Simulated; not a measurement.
The input, for the program:

```yaml
crystal:
  periodic: [false, false, false]
  atoms:
    - {symbol: O, position_ang: [-2.622810, -0.009969, -0.000001]}
    - {symbol: H, position_ang: [-2.872119, 0.916606, -0.000001]}
    - {symbol: H, position_ang: [-1.730810, -0.009969, -0.000001]}
    - {symbol: Ge, position_ang: [0.597190, -0.009969, 0.000000]}
    - {symbol: H, position_ang: [1.065858, -1.475884, 0.000000]}
    - {symbol: H, position_ang: [1.065860, 0.722988, -1.269519]}
    - {symbol: H, position_ang: [1.065858, 0.722988, 1.269520]}
basis:
  gaussian: {orbitals: cc-pVDZ}
magnetization: {spin_polarized: false, initial_magnetization: 1}
correlation: {active_space: {window: {electrons: 3, orbitals: 3}, states: [{multiplicity: 2, irrep: T2g, weights: [1]}]}}
scf: {lower_state_search: off}
```

```sh
$ dft run in.yaml --threads 1 --pin off --events-out ev --progress --plain --max-ram 2502MiB
```

**Question.** One thing in this input was set wrong on purpose, beside settings that are merely unusual. What is the gravest fault, and what does the program do?

**Answer.** Irrep not in the group. How the run ends: stopped by an error.
```
these checks for a lower state are left out or cut short: stability, starts, cluster_reference, orbital_swaps, neighbouring_geometries, increment
1252 factors; integrals over basis functions are off by at most 2.4e-7 eV
mean field evaluation 1: about -58585.0035 eV, gradient 3.2e1 eV
mean field evaluation 2: about -58585.0340 eV, gradient 3.2e1 eV
mean field evaluation 4: about -58587.3643 eV, gradient 2.1e0 eV
mean field evaluation 8: about -58587.3911 eV, gradient 8.6e-2 eV
mean field -58587.39121494 eV, -2153.0469151889 hartree, gradient 3.4e-6 eV, S^2 0.750000; 0 other end points of the search recorded, 0 dependent functions left out
reference -58587.39121494 eV, -2153.0469151889 hartree; 23, 22 occupied and 43, 44 virtual orbitals, 1252 factors
Error: the irrep T2g is not accepted for these orbitals, which take A', A'', or 1 to 2
```

Time and hardware: the run behind this (7 atoms in its input) lasted 0.51 s of wall time on one thread of AMD EPYC 9R45. The host was shared, and the program was a development build.
